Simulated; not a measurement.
Reaction (formal loss of a carbene): `CC1=NC1C` → `CC1C=N1` + `[CH2]` (triplet)

Calculated with an electronic-structure code (gas phase, PBE0-D4/def2-TZVP geometries, no zero-point term in ΔE). CBS: MP2 limit from def2 TZ/QZ plus the TZ coupled-cluster correction, frozen cores. This one scheme is used for every species. Triplets are unrestricted, without spin–orbit coupling.

```json
{"species": "`CC1=NC1C`", "SCS-MP2/def2-TZVPP energy (Eh)": "-210.87245"}
{"species": "`CC1C=N1`", "SCS-MP2/def2-TZVPP energy (Eh)": "-171.63602"}
{"species": "`[CH2]` (triplet)", "SCS-MP2/def2-TZVPP energy (Eh)": "-39.05647"}
```

(1) Work out ΔE.

Largest T1 diagnostic among the species: 0.011.

## Answers

(1) ΔE = (-171.63602) + (-39.05647) − (-210.87245) = 0.17996 Eh = +472.5 kJ/mol. CCSD(T)/CBS gives +468.9 kJ/mol.

In def2-TZVPP, CCSD(T) changes the Hartree–Fock value by +131.4 kJ/mol (the triples alone add +10.9 kJ/mol) and MP2 changes it by +146.7 kJ/mol. The D4 term adds +9.2 kJ/mol with B3LYP and +5.1 kJ/mol with PBE0; it sums over pairs of atoms, weighted by their polarisabilities, and B3LYP, whose exchange is more repulsive, gets the larger term. From PBE to PBE0 (25 % exact exchange), in def2-TZVPP and without D4, ΔE moves by −7.6 kJ/mol.

B3LYP here is the variant with VWN-RPA as its local correlation; programs differ in this.

Wall-clock times of runs on species here (3 to 12 atoms): PBE0-D4/def2-TZVPP single point (3 runs), 0.5 to 2.6 s each; CCSD(T)/def2-TZVPP single point (3 runs), 1 s to 2 min each. They ran on 2 to 4 threads of various AMD EPYC and Arm Neoverse processors. The hosts were shared with other jobs. The program was a development build.
